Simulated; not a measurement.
# Ring closure by c–h transfer

Start structure (CH₅BO, singlet), relaxed at PBE0-D4/def2-TZVP:

```
8
angstrom
B -0.2560 -1.1136 0.7177
H 0.0320 -0.5014 1.7134
O -0.2040 -0.5159 -0.4791
C 0.1821 0.8352 -0.6322
H -0.6355 1.3847 -1.1029
H -0.5964 -2.2605 0.7357
H 1.0559 0.8804 -1.2851
H 0.4219 1.2910 0.3327
```

The step: CH₅BO ([BH2][O][CH3]) → CH₃BO ([BH]1[CH2][O]1) + H₂; bonds formed: B1–C4, H2–H5; bonds broken: B1–H2, C4–H5. Basis: def2-TZVPP and def2-QZVPP; cores frozen in the correlated methods. Extrapolation: Hartree–Fock as exp(−7.88 √X), correlation as X^−2.97. Energies below are by CCSD(T) at an estimated basis limit (MP2 extrapolated from triple and quadruple zeta, plus CCSD(T) − MP2 in triple zeta).

Question: What are the electronic barrier and the energy of the step, from the start structure to the end structure? (To be estimated.)

Answer: Computed: Barrier 2.699 eV; step energy 1.835 eV (uphill); reverse barrier, their difference, 0.865 eV. Barrier and step energy count from the start structure, the reverse barrier from the end structure.

The saddle point: One imaginary mode of 793i cm⁻¹.
| pair | start (Å) | saddle (Å) | end (Å) |
| --- | --- | --- | --- |
| B1–C4 | 2.41 | 1.60 | 1.51 |
| H2–H5 | 3.45 | 0.99 | 0.75 |
| B1–H2 | 1.20 | 1.31 | 3.57 |
| C4–H5 | 1.09 | 1.77 | 3.70 |

Zero-point energy (harmonic, PBE0-D4): ZPE is 1.735 eV at the start and 1.615 eV at the saddle, so the barrier goes from 2.699 to 2.579 eV.

First-order rate constant out of the start structure at 698 K by transition-state theory, with harmonic vibrational free energies alone and no tunnelling: ΔA‡ = 2.672 eV, so k = (kB T/h) exp(−ΔA‡/kB T) ≈ 10^-6 s⁻¹ (an order of magnitude at best: rotation, the number of equivalent paths and anharmonicity are left out).

No T1 diagnostic of these runs exceeds 0.017.

Labels in which every atom is bracketed show which atoms are joined, not bond orders.

For scale, one of the runs: CCSD(T)/def2-TZVPP, 163 basis functions, launched by `dft run in.yaml --threads 2 --pin off --events-out ev --progress --plain --max-ram 4352MiB`. Time: 23 s of wall clock on 2 CPU threads of an Arm Neoverse V1; the host was shared. Peak host memory: 1.3 GiB.
